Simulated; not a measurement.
A geometry relaxed with B3LYP-D3(BJ)/def2-TZVP run with an electronic-structure code, charge 0, multiplicity 1:

```xyz
10

C      0.3496     0.0507     0.0687
C     -0.8866     0.5552    -0.5264
H     -1.4125     1.3637    -0.0314
H      2.2087    -0.5036     0.8582
C      1.6275     0.2359     0.3200
H      2.1407     1.1339    -0.0030
H     -0.8922    -1.6977    -0.4218
H     -0.9856     0.5530    -1.6059
H     -1.3193    -0.8871     1.1527
C     -0.8302    -0.8041     0.1888
```

Question: Write the SMILES of this molecule.

Answer: `C=C1CC1`
